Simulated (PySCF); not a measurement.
How the method moves the HOMO and LUMO of methyl propiolate

Species: methyl propiolate, C4H4O2.
Structure used (PBE0-D3(BJ)/def2-SVP), in Å, numbered top down from 1:
```
atom  x, y, z in Å
C1     2.8969    0.2552   -0.0599
C2     1.6951    0.3406    0.0522
C3     0.2602    0.5246    0.1873
O4    -0.2894    1.5933    0.1511
O5    -0.3619   -0.6418    0.3573
C6    -1.7715   -0.5681    0.4989
H7     3.9641    0.1743   -0.1643
H8    -2.2297   -0.1150   -0.3925
H9    -2.1191   -1.5998    0.6227
H10   -2.0448    0.0367    1.3759
```

Basis pcSseg-2 throughout (PySCF), one geometry. The structure is a single PBE0-D3(BJ)/def2-SVP conformer in the gas phase; no vibrational or solvent corrections.

Q: How do the orbital energies, the gap and the dipole change with the method?

A: 
```csv
method,kind,HOMO (eV),LUMO (eV),gap (eV),μ (D),SCF cycles
BLYP,GGA,-6.65,-2.24,4.41,1.87,18
OPBE,GGA,-6.72,-2.27,4.44,1.84,18
PBE,GGA,-6.77,-2.37,4.40,1.86,18
BP86,GGA,-6.87,-2.45,4.42,1.87,18
LDA,LDA,-6.98,-2.63,4.35,1.89,17
B97-2,global hybrid,-8.04,-1.47,6.57,1.90,15
BHandHLYP,global hybrid,-9.69,-0.33,9.36,1.97,14
CAM-B3LYP,range-separated hybrid,-9.78,-0.28,9.51,1.93,14
wB97X-D,range-separated hybrid,-10.24,0.40,10.64,1.92,14
LC-wPBE,range-separated hybrid,-11.17,0.90,12.07,1.92,15
HF,Hartree–Fock,-11.56,2.44,14.01,2.07,12
```

The HOMO spans 4.91 eV, from BLYP down to HF, and the gap runs from 4.35 eV (LDA) to 14.01 eV (HF). Over the methods BLYP (0 %), OPBE (0 %), PBE (0 %), BP86 (0 %), LDA (0 %), B97-2 (21 %), BHandHLYP (50 %), HF (100 %), a straight line through the gap against the share of exact exchange rises by 0.97 eV for each 10 % (correlation coefficient 1.000). The dipole ranges from 1.84 D (OPBE) to 2.07 D (HF). This basis has no diffuse functions.

The vertical ΔSCF ionisation energy at PBE0/def2-SVPD is 10.56 eV; −ε(HOMO) comes closest to it with wB97X-D (10.24 eV).

Cost: 12 timed runs behind this (inputs of 10 atoms) took 15 s to 1.8 min of wall time each (median 39 s), on one thread of Arm Neoverse V1 or Intel Xeon Platinum 8488C (where recorded). For example: HF/pcSseg-2 NMR shielding, 15 s; B97-2/pcSseg-2 NMR shielding, 25 s; CAM-B3LYP/pcSseg-2 NMR shielding, 34 s; BLYP/pcSseg-2 NMR shielding, 47 s; BP86/pcSseg-2 NMR shielding, 48 s; TDDFT PBE0/def2-SVPD, 1.8 min. The times give a sense of scale, and aren't a controlled comparison. Some hosts were shared with other jobs.
